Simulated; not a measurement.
C2H4ClFO (`OC(Cl)CF`). The species carries charge 0 and has multiplicity 1. The structure was optimised at the PBE0-D4/def2-TZVP level. It is one conformer, not always the lowest.

```xyz
9

O    -1.176   -1.053   -0.083
C    -0.179   -0.269   -0.598
Cl    1.245   -1.260   -1.134
C     0.294    0.780    0.381
F     0.621    0.169    1.574
H    -0.893   -1.363    0.786
H    -0.554    0.203   -1.506
H     1.168    1.314    0.005
H    -0.527    1.478    0.576
```

What is the dipole moment at PBE/def2-TZVPP? (Estimate.)

The calculation gave: 2.04 D, with components (-0.77, 1.88, 0.22) D in this frame, pointing from negative to positive charge.

And with r2SCAN, B3LYP, ωB97M-V? (An estimate is asked.)

The calculation gave: r2SCAN 2.16 D, B3LYP 2.13 D, ωB97M-V 2.12 D.

Give the Mulliken charges with PBE, B3LYP, r2SCAN in def2-TZVPP. (Best estimate.)

The program gave:
```csv
atom,PBE,B3LYP,r2SCAN
O1,-0.26,-0.30,-0.32
C2,0.14,0.17,0.25
Cl3,-0.17,-0.18,-0.19
C4,0.03,0.06,0.13
F5,-0.20,-0.25,-0.24
H6,0.20,0.20,0.21
H7,0.10,0.11,0.06
H8,0.09,0.09,0.05
H9,0.08,0.09,0.05
```

B3LYP here is the variant with VWN-RPA as its local correlation; programs differ in this.

Wall-clock times of runs on this molecule (9 atoms): PBE0-D4/def2-TZVPP single point, 1.6 s; B97M-V/def2-TZVPP single point, 4.2 s; wB97M-V/def2-TZVPP single point, 4.8 s; PBE0-D4/def2-TZVP relaxation, 16 s; PBE0-D4/def2-TZVP vibrational analysis, 72 s. They ran on 4 threads of Intel Xeon Platinum 8581C. The hosts were shared with other jobs. The program was a development build.
